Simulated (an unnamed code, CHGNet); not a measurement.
How the equilibrium volume per atom of 1T (CdI2-type) TiSe₂ (undistorted form, which takes a superstructure on cooling) moves with the method

No measured value is used here.

```
level (code)         value (Å³/atom)
-------------------  ---------------
CHGNet 0.3.0                   26.32
LDA (unnamed code)                   19.81
PBE (unnamed code)                   24.37
revPBE (unnamed code)                33.66
PBE-D3(BJ) (unnamed code)            20.54
PBE-D4 (unnamed code)                21.08
PBE0-D4 (unnamed code)               21.37
```

CHGNet 0.3.0: the cell has another shape than the first-principles one, perhaps another minimum in the same group. LDA: LDA has no dispersion term either, though it tends to give short spacings of layers, chains or molecules. PBE, revPBE: for a layered or molecular solid the relaxed cell lies over 5 % above the published volume, where the minimum can be shallow. PBE, revPBE: the cell comes from a level without a dispersion term, which matters for the spacing of layers, chains or molecules. PBE0-D4: exact exchange on metals is sensitive to the k mesh and can open a false gap. PBE0-D4: the run warned that the count of filled bands differs between k points. Cutoffs and k meshes differ between the levels. The unnamed code's density-functional and Hartree–Fock values are scalar-relativistic unless marked +SOC, with PAW data made under PBE.

Machine-learned potentials (CHGNet 0.3.0) are trained on DFT data: a solid inside that data is no test of them.

The unnamed code is a first-principles code.
